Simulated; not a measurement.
Ideal-gas functions of AlH3N, SMILES `[NH2][AlH]` radical at 400 K and 1 bar, from a frequency run at PBE0-D4/def2-TZVP.

Molar mass 44.01 g/mol, point group Cs (symmetry number 1), electronic degeneracy 2, moments of inertia 3.319, 36.852, 40.171 u Å². Harmonic wavenumbers (cm⁻¹, unscaled): 405, 475, 483, 721, 803, 1559, 1823, 3589, 3687.

Use S(trans) = R[1.5 ln M + 2.5 ln T − 1.1517]; rotational temperatures θ = 24.2544 K / I; S(rot) = R[ln(√π/σ · √(T³/θAθBθC)) + 1.5]; for each mode x = 1.438777 ν̃/T, S = R[x/(eˣ − 1) − ln(1 − e⁻ˣ)] and H = RT x/(eˣ − 1); 1 cm⁻¹ = 0.0119627 kJ/mol; R = 8.31446 J/(mol·K).

Problem. By hand: the entropy, in J/(mol·K).

Solution. Translation 162.2. Rotation: θ = 7.3077, 0.6582, 0.6038 K, giving 87.5. Vibration, mode by mode: 5.88, 4.80, 4.69, 2.39, 1.89, 0.20, 0.09, 0.00, 0.00, in all 20.0. Electronic 5.8. Sum 275.5 J/(mol·K).

Problem. By hand: H − E and G − E in kJ/mol, counted from the electronic energy.

Solution. Zero-point energy ½ × 13545 × 0.0119627 = 81.0; thermal vibration 5.3; translation, rotation and pV give 4 RT = 13.3. H − E = 99.6 kJ/mol, and G − E = 99.6 − 400 × 275.5/1000 = -10.6 kJ/mol.

Vibration gives 7 % of the entropy.

Wall-clock times of runs on this molecule (5 atoms): PBE0-D4/def2-TZVP relaxation, 5.5 s; PBE0-D4/def2-TZVP vibrational analysis, 16 s. They ran on 2 threads (processor not recorded). The program was a development build.
